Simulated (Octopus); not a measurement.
# C2H2 (acetylene), step by step, part 3 of 3

Octopus 16.4.

### 5 Energy and gradient at PZ81 LDA (scalar, in the pseudopotentials, standard potentials, box margin 7.00001 angstrom, extra states 0, grid spacing 0.189975 angstrom, mix field default) (run 20)

geometry.xyz

```xyz
4

C      0.155500    -0.542100     0.200400
C     -0.155500     0.542100    -0.200400
H      0.432200    -1.506500     0.556900
H     -0.432200     1.506500    -0.556900
```

On the command line:

```bash
$ OMP_NUM_THREADS=1 octopus > gs.log
```

The log of the run:

```text
Version                : 16.4
************************** Calculation Mode **************************
Input: [CalculationMode = gs]
Input: [SpinComponents = unpolarized]
******************************* Space ********************************
Octopus will run in 3 dimension(s).
Octopus will treat the system as periodic in 0 dimension(s).
Input: [AllElectronType = no]
Input: [PseudopotentialSet = standard]
Reading Coordinates from geometry.xyz
****************************** Species *******************************
  Species 'C'
    type             : pseudopotential
    file format      : PSF
    valence charge   : 4.0
    atomic number    :   6
    form on file     : semilocal
    orbital origin   : calculated
    lmax             : 1
    llocal           : 0
    projectors per l : 1
    total projectors : 1
    application form : kleinman-bylander
    orbitals         : 16
    bound orbitals   :  4
  Species 'H'
    type             : pseudopotential
    file format      : PSF
    valence charge   : 1.0
    atomic number    :   1
    form on file     : semilocal
    orbital origin   : calculated
    lmax             : 0
    llocal           : 0
    projectors per l : 1
    total projectors : 0
    application form : local
    orbitals         : 16
    bound orbitals   :  1
***************************** Symmetries *****************************
Symmetry elements : (i) (Cinf) (C2) 2*(sigma)
Symmetry group    : Dinfh
Input: [CurvMethod = curv_affine]
Input: [DerivativesStencil = stencil_star]
Input: [SmearingFunction = semiconducting]
Input: [SymmetrizeDensity = no]
******************************* States *******************************
Total electronic charge  =       10.000
Number of states         =        5
States block-size        =        4
************************** Parallelization ***************************
Info: Octopus will run in *serial*
******************************** Grid ********************************
Simulation Box:
  Type = minimum
  Radius  [A] =   7.000
Main mesh:
  Spacing [A] = ( 0.190, 0.190, 0.190)    volume/point [A^3] =      0.00686
  # inner mesh =     284015
  # total mesh =     363029
  Grid Cutoff [eV] =  1041.913059    Grid Cutoff [Ry] =    76.579204
Input: [StatesPack = yes]
Input: [StatesOrthogonalization = cholesky_serial]
Info: the XCFunctional has been selected to match the pseudopotentials
      used in the calculation.
**************************** Theory Level ****************************
Input: [TheoryLevel = kohn_sham]
Exchange-correlation:
  Exchange
    Slater exchange (LDA)
  Correlation
    Perdew & Zunger (Modified) (LDA)
****************************** Hartree *******************************
Input: [DressedOrbitals = no]
The chosen Poisson solver is 'interpolating scaling functions'
Input: [FilterPotentials = filter_TS]
Info: Pseudopotential for C
  Radii for localized parts:
    local part     =  1.3 A
    non-local part =  1.0 A
    orbitals       =  4.8 A
Info: Pseudopotential for H
  Radii for localized parts:
    local part     =  1.1 A
    non-local part =  0.0 A
    orbitals       =  4.6 A
Input: [RelativisticCorrection = non_relativistic]
Input: [DFTULevel = dft_u_none]
Input: [MagneticConstrain = 0]
****************** Approximate memory requirements *******************
Mesh
  global  :       2.8 MiB
  local   :      11.1 MiB
  total   :      13.8 MiB
States
  real    :      13.8 MiB (par_kpoints + par_states + par_domains)
  complex :      27.7 MiB (par_kpoints + par_states + par_domains)
Info: Generating external potential
      done.
Input: [InteractionTiming = timing_exact]
Info: Octopus initialization completed.
Info: Starting calculation mode.
Info: Allocating ground state wave-functions
      Block       1 contains       4 states:       1 -       4
      Block       2 contains       1 states:       5 -       5
Info: Ground-state allocation done.
**************************** Eigensolver *****************************
Input: [Eigensolver = cg]
Input: [Preconditioner = pre_filter]
Input: [PreconditionerFilterFactor = 0.5000]
Input: [SubspaceDiagonalization = standard]
Input: [MixField = potential] (what to mix during SCF cycles)
Input: [MixingScheme = broyden]
Info: Mixing uses    4 steps and restarts after   20 steps.
Input: [LCAOStart = lcao_states]
Input: [LCAOScaleFactor = 1.000]
Input: [LCAOMaximumOrbitalRadius = 10.58 A]
Info: Double-precision storage for     5 extra orbitals will be allocated.
Info: Unnormalized total charge =      9.999534
Info: Renormalized total charge =     10.000000
Info: Setting up Hamiltonian.
Info: Performing initial LCAO calculation with     10 orbitals.
Info: Getting Hamiltonian matrix elements.
Eigenvalues [eV]
 #st  Spin   Eigenvalue      Occupation
   1   --   -23.828610       2.000000
   2   --   -16.586644       2.000000
   3   --   -15.681402       2.000000
   4   --   -11.347195       2.000000
   5   --   -11.345499       2.000000
Info: Ground-state restart information will be written to 'restart/gs'.
Info: SCF using real wavefunctions.
Info: Starting SCF iteration.
*********************** SCF CYCLE ITER #    1 ************************
 etot  = -4.17615942E+02 abs_ev   =  1.07E+01 rel_ev   =  6.36E-02
 ediff =        1.53E+01 abs_dens =  2.50E+00 rel_dens =  2.50E-01
Converged eigenvectors: 0
#  State  Eigenvalue [eV]  Occupation    Error
      1      -25.131821    2.000000   ( 8.2E-02)
      2      -17.785823    2.000000   ( 1.0E-01)
      3      -16.926575    2.000000   ( 9.9E-02)
      4      -12.150410    2.000000   ( 6.7E-02)
      5      -12.144846    2.000000   ( 6.7E-02)
                                                                     ^
*********************** SCF CYCLE ITER #    2 ************************
 etot  = -3.87062315E+02 abs_ev   =  2.36E+01 rel_ev   =  1.63E-01
 ediff =        1.12E+00 abs_dens =  3.72E-01 rel_dens =  3.72E-02
Converged eigenvectors: 0
#  State  Eigenvalue [eV]  Occupation    Error
      1      -21.733757    2.000000   ( 2.0E-02)
      2      -16.136299    2.000000   ( 1.8E-02)
      3      -14.958794    2.000000   ( 1.7E-02)
      4       -9.763578    2.000000   ( 1.4E-02)
      5       -9.758570    2.000000   ( 1.3E-02)
                                                                     ^
[eigenvalue tables of the cycles between left out]
*********************** SCF CYCLE ITER #    3 ************************
 etot  = -3.24809536E+02 abs_ev   =  3.49E+01 rel_ev   =  3.18E-01
 ediff =        2.29E+00 abs_dens =  9.16E-01 rel_dens =  9.16E-02
*********************** SCF CYCLE ITER #    4 ************************
 etot  = -3.45274518E+02 abs_ev   =  1.32E+01 rel_ev   =  1.08E-01
 ediff =        7.52E-01 abs_dens =  2.95E-01 rel_dens =  2.95E-02
*********************** SCF CYCLE ITER #    5 ************************
 etot  = -3.45484292E+02 abs_ev   =  7.29E-01 rel_ev   =  5.96E-03
 ediff =        7.71E-03 abs_dens =  4.53E-02 rel_dens =  4.53E-03
*********************** SCF CYCLE ITER #    6 ************************
 etot  = -3.38758172E+02 abs_ev   =  3.95E+00 rel_ev   =  3.33E-02
 ediff =        2.47E-01 abs_dens =  9.20E-02 rel_dens =  9.20E-03
*********************** SCF CYCLE ITER #    7 ************************
 etot  = -3.38444812E+02 abs_ev   =  1.61E-01 rel_ev   =  1.36E-03
 ediff =        1.15E-02 abs_dens =  1.52E-02 rel_dens =  1.52E-03
*********************** SCF CYCLE ITER #    8 ************************
 etot  = -3.38365524E+02 abs_ev   =  1.83E-03 rel_ev   =  1.55E-05
 ediff =        2.91E-03 abs_dens =  2.56E-03 rel_dens =  2.56E-04
*********************** SCF CYCLE ITER #    9 ************************
 etot  = -3.39207425E+02 abs_ev   =  4.46E-01 rel_ev   =  3.75E-03
 ediff =        3.09E-02 abs_dens =  1.41E-02 rel_dens =  1.41E-03
*********************** SCF CYCLE ITER #   10 ************************
 etot  = -3.39139207E+02 abs_ev   =  5.47E-02 rel_ev   =  4.60E-04
 ediff =        2.51E-03 abs_dens =  1.68E-03 rel_dens =  1.68E-04
*********************** SCF CYCLE ITER #   11 ************************
 etot  = -3.39583623E+02 abs_ev   =  2.38E-01 rel_ev   =  1.99E-03
 ediff =        1.63E-02 abs_dens =  6.96E-03 rel_dens =  6.96E-04
*********************** SCF CYCLE ITER #   12 ************************
 etot  = -3.39793863E+02 abs_ev   =  9.25E-02 rel_ev   =  7.75E-04
 ediff =        7.73E-03 abs_dens =  3.70E-03 rel_dens =  3.70E-04
*********************** SCF CYCLE ITER #   13 ************************
 etot  = -3.39717721E+02 abs_ev   =  4.11E-02 rel_ev   =  3.45E-04
 ediff =        2.80E-03 abs_dens =  2.09E-03 rel_dens =  2.09E-04
*********************** SCF CYCLE ITER #   14 ************************
 etot  = -3.39759065E+02 abs_ev   =  3.34E-02 rel_ev   =  2.81E-04
 ediff =        1.52E-03 abs_dens =  6.39E-04 rel_dens =  6.39E-05
*********************** SCF CYCLE ITER #   15 ************************
 etot  = -3.39883484E+02 abs_ev   =  7.17E-02 rel_ev   =  6.01E-04
 ediff =        4.57E-03 abs_dens =  1.84E-03 rel_dens =  1.84E-04
*********************** SCF CYCLE ITER #   16 ************************
 etot  = -3.39871962E+02 abs_ev   =  1.45E-02 rel_ev   =  1.22E-04
 ediff =        4.23E-04 abs_dens =  2.18E-04 rel_dens =  2.18E-05
*********************** SCF CYCLE ITER #   17 ************************
 etot  = -3.39842905E+02 abs_ev   =  1.83E-02 rel_ev   =  1.53E-04
 ediff =        1.07E-03 abs_dens =  3.89E-04 rel_dens =  3.89E-05
*********************** SCF CYCLE ITER #   18 ************************
 etot  = -3.39844701E+02 abs_ev   =  1.90E-03 rel_ev   =  1.59E-05
 ediff =        6.60E-05 abs_dens =  4.14E-05 rel_dens =  4.14E-06
*********************** SCF CYCLE ITER #   19 ************************
 etot  = -3.39848026E+02 abs_ev   =  1.83E-03 rel_ev   =  1.53E-05
 ediff =        1.22E-04 abs_dens =  5.37E-05 rel_dens =  5.37E-06
*********************** SCF CYCLE ITER #   20 ************************
 etot  = -3.39846982E+02 abs_ev   =  6.35E-04 rel_ev   =  5.32E-06
 ediff =        3.84E-05 abs_dens =  1.56E-05 rel_dens =  1.56E-06
*********************** SCF CYCLE ITER #   21 ************************
 etot  = -3.39846555E+02 abs_ev   =  1.99E-04 rel_ev   =  1.67E-06
 ediff =        1.57E-05 abs_dens =  6.97E-06 rel_dens =  6.97E-07
Converged eigenvectors: 0
#  State  Eigenvalue [eV]  Occupation    Error
      1      -18.509032    2.000000   ( 1.2E-06)
      2      -13.943555    2.000000   ( 3.9E-07)
      3      -12.327424    2.000000   ( 1.3E-06)
      4       -7.427967    2.000000   ( 9.9E-07)
      5       -7.423822    2.000000   ( 1.6E-06)
                                                                     ^
*********************** SCF CYCLE ITER #   22 ************************
 etot  = -3.39846439E+02 abs_ev   =  3.25E-05 rel_ev   =  2.72E-07
 ediff =        4.25E-06 abs_dens =  2.70E-06 rel_dens =  2.70E-07
Converged eigenvectors: 1
#  State  Eigenvalue [eV]  Occupation    Error
      1      -18.509029    2.000000   ( 4.2E-08)
      2      -13.943551    2.000000   ( 2.8E-07)
      3      -12.327420    2.000000   ( 2.3E-07)
      4       -7.427964    2.000000   ( 1.2E-07)
      5       -7.423819    2.000000   ( 1.0E-07)
                                                                     ^
Info: SCF converged in   22 iterations
** Warning:
**   Some of the states are not fully converged!
Info: Number of matrix-vector products:        871
Octopus emitted 1 warning.
```

It took 18 s on 1 thread of Arm Neoverse V1, shared host; peak memory 0.21 GiB.

### 6 The series

```
run                                                                                                                                                            level  box margin  iteration cap       partner  energy (Eh)  dipole moment (D)  HOMO energy (eV)  largest force (eV/Å)  wall time
  1           Pade LDA (scalar, in the pseudopotentials, hgh_lda potentials, box margin 3.5 angstrom, extra states 0, grid spacing 0.14 angstrom, mix field default)         3.5            100          base   -12.466826               0.00             -7.31                 0.316      8.7 s
  2           Pade LDA (scalar, in the pseudopotentials, hgh_lda potentials, box margin 3.5 angstrom, extra states 0, grid spacing 0.14 angstrom, mix field default)         3.5            100  C2–H4 1.17 Å   -12.461255               0.12             -7.28                 2.979      9.9 s
  3             Pade LDA (scalar, in the pseudopotentials, hgh_lda potentials, box margin 4 angstrom, extra states 0, grid spacing 0.14 angstrom, mix field default)           4            100          base   -12.467832               0.00             -7.36                 0.321       11 s
  4             Pade LDA (scalar, in the pseudopotentials, hgh_lda potentials, box margin 4 angstrom, extra states 0, grid spacing 0.14 angstrom, mix field default)           4            100  C2–H4 1.17 Å   -12.462279               0.12             -7.33                 3.023       14 s
  5    Pade LDA (scalar, in the pseudopotentials, hgh_lda potentials, box margin 4.99998 angstrom, extra states 0, grid spacing 0.14002 angstrom, mix field default)     4.99998            100          base   -12.468120               0.00             -7.38                 0.323       20 s
  6             Pade LDA (scalar, in the pseudopotentials, hgh_lda potentials, box margin 5 angstrom, extra states 0, grid spacing 0.14 angstrom, mix field default)           5            100  C2–H4 1.17 Å   -12.462573               0.12             -7.35                 3.039       27 s
  7             Pade LDA (scalar, in the pseudopotentials, hgh_lda potentials, box margin 6 angstrom, extra states 0, grid spacing 0.14 angstrom, mix field default)           6            100          base   -12.468137               0.00             -7.38                 0.323       33 s
  8             Pade LDA (scalar, in the pseudopotentials, hgh_lda potentials, box margin 6 angstrom, extra states 0, grid spacing 0.14 angstrom, mix field default)           6            100  C2–H4 1.17 Å   -12.462589               0.12             -7.35                 3.041       46 s
  9             Pade LDA (scalar, in the pseudopotentials, hgh_lda potentials, box margin 7 angstrom, extra states 0, grid spacing 0.14 angstrom, mix field default)           7            100          base   -12.468138               0.00             -7.38                 0.323       49 s
 10             Pade LDA (scalar, in the pseudopotentials, hgh_lda potentials, box margin 7 angstrom, extra states 0, grid spacing 0.14 angstrom, mix field default)           7            100  C2–H4 1.17 Å   -12.462590               0.12             -7.35                 3.041       68 s
 11          PZ81 LDA (scalar, in the pseudopotentials, standard potentials, box margin 3.5 angstrom, extra states 0, grid spacing 0.19 angstrom, mix field default)         3.5            120          base   -12.487937               0.00             -7.36                 0.249      3.6 s
 12        PZ81 LDA (scalar, in the pseudopotentials, standard potentials, box margin 4 angstrom, extra states 0, grid spacing 0.189975 angstrom, mix field default)           4            120          base   -12.488841               0.00             -7.40                 0.255      4.5 s
 13            PZ81 LDA (scalar, in the pseudopotentials, standard potentials, box margin 5 angstrom, extra states 0, grid spacing 0.19 angstrom, mix field default)           5            120          base   -12.489150               0.00             -7.42                 0.256      7.8 s
 14            PZ81 LDA (scalar, in the pseudopotentials, standard potentials, box margin 6 angstrom, extra states 0, grid spacing 0.19 angstrom, mix field default)           6            120          base   -12.489165               0.00             -7.42                 0.256       13 s
 15            PZ81 LDA (scalar, in the pseudopotentials, standard potentials, box margin 7 angstrom, extra states 0, grid spacing 0.19 angstrom, mix field default)           7            120          base   -12.489166               0.00             -7.42                 0.256       19 s
 16  PZ81 LDA (scalar, in the pseudopotentials, standard potentials, box margin 3.49998 angstrom, extra states 0, grid spacing 0.189975 angstrom, mix field default)     3.49998            200          base   -12.487898               0.00             -7.36                 0.249      3.6 s
 17            PZ81 LDA (scalar, in the pseudopotentials, standard potentials, box margin 4 angstrom, extra states 0, grid spacing 0.19 angstrom, mix field default)           4            200          base   -12.488880               0.00             -7.40                 0.254      4.2 s
 18  PZ81 LDA (scalar, in the pseudopotentials, standard potentials, box margin 4.99998 angstrom, extra states 0, grid spacing 0.189975 angstrom, mix field default)     4.99998            200          base   -12.489111               0.00             -7.42                 0.256      7.8 s
 19            PZ81 LDA (scalar, in the pseudopotentials, standard potentials, box margin 6 angstrom, extra states 0, grid spacing 0.19 angstrom, mix field default)           6            200          base   -12.489165               0.00             -7.42                 0.256       13 s
 20  PZ81 LDA (scalar, in the pseudopotentials, standard potentials, box margin 7.00001 angstrom, extra states 0, grid spacing 0.189975 angstrom, mix field default)     7.00001            200          base   -12.489127               0.00             -7.42                 0.256       18 s
```

Convergence of the total energy of singlet C2H2 with the box margin, against the last point:

```
box margin  from the last (mEh)  wall time
     3.5 Å               +1.311      8.7 s
       4 Å               +0.306       11 s
 4.99998 Å               +0.018       20 s
       6 Å               +0.001       33 s
       7 Å               +0.000       49 s
```

Convergence of the HOMO energy of singlet C2H2 with the box margin, against the last point:

```
box margin  from the last (eV)  wall time
     3.5 Å             +0.0690      8.7 s
       4 Å             +0.0206       11 s
 4.99998 Å             +0.0017       20 s
       6 Å             +0.0001       33 s
       7 Å             +0.0000       49 s
```

### 7 Summary of results

The summary covers parts 1 to 3.

```
                                                                                           quantity         value
                                                                     run 20, PZ81 LDA: total energy  -12.48913 Eh
                                                                    run 20, PZ81 LDA: dipole moment        0.00 D
                                                                      run 20, PZ81 LDA: HOMO energy      -7.42 eV
                                                         run 20, PZ81 LDA: largest force on an atom    0.256 eV/Å
energy change with the C2–H4 bond stretched from 1.065 to 1.171 Å, Pade LDA (run 1, box margin 3.5)      0.152 eV
  energy change with the C2–H4 bond stretched from 1.065 to 1.171 Å, Pade LDA (run 3, box margin 4)      0.151 eV
  energy change with the C2–H4 bond stretched from 1.065 to 1.171 Å, Pade LDA (run 7, box margin 6)      0.151 eV
  energy change with the C2–H4 bond stretched from 1.065 to 1.171 Å, Pade LDA (run 9, box margin 7)      0.151 eV
```

For the total energy of singlet C2H2 to stay within 1 mEh of the last point, 4 Å is the first point of the series from which all later ones do (11 s against 49 s). For the total energy of singlet C2H2 to stay within 0.1 mEh of the last point, 4.99998 Å is the first point of the series from which all later ones do (20 s against 49 s). For the HOMO energy of singlet C2H2 to stay within 0.05 eV of the last point, 4 Å is the first point of the series from which all later ones do (11 s against 49 s). For the HOMO energy of singlet C2H2 to stay within 0.01 eV of the last point, 4.99998 Å is the first point of the series from which all later ones do (20 s against 49 s). Totals of different functionals can't be ranked against each other. All runs together took 6.3 min, the longest 68 s.
